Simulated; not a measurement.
An input meant for SiN₂H₆⁻, that is Si(NH2)2H2 with one electron more (charge -1, doublet).

```yaml
crystal:
  periodic: [false, false, false]
  atoms:
    - {symbol: Si, position_ang: [-0.451956, 0.005869, -0.314143]}
    - {symbol: N, position_ang: [-0.408381, 0.153306, 1.404679]}
    - {symbol: H, position_ang: [-0.020644, -0.589690, 1.978821]}
    - {symbol: H, position_ang: [-1.152773, 0.648616, 1.885407]}
    - {symbol: N, position_ang: [1.171996, -0.158717, -0.873291]}
    - {symbol: H, position_ang: [1.857007, 0.572637, -0.707040]}
    - {symbol: H, position_ang: [1.357898, -0.657937, -1.737346]}
    - {symbol: H, position_ang: [-1.218906, 1.225303, -0.740557]}
    - {symbol: H, position_ang: [-1.134242, -1.199397, -0.896530]}
basis:
  gaussian: {orbitals: "6-31++G**"}
total_charge: -1
magnetization: {spin_polarized: true, initial_magnetization: 1}
hamiltonian: {xc: {name: HF}}
correlation: {method: mp2, frozen_orbitals: {Si: 9}}
scf: {omitted_lower_state_checks: [starts]}
output: {forces: true}
```

```sh
$ dft run in.yaml --threads 4 --pin off --events-out ev --progress --plain --max-ram 3916MiB
```

Shortened log:

```
Functional definition: HF
Error: "frozen_orbitals" has no count for N
```

In this input frozen orbitals are typed for one element alone, and the program wants a count for each (the count typed has to fit that element's core, too). The input was rejected before any iteration.

Timing: the run behind this (9 atoms in its input) lasted 0.05 s of wall time on 4 threads of Arm Neoverse V1. The host was shared with other jobs. The program was a development build.
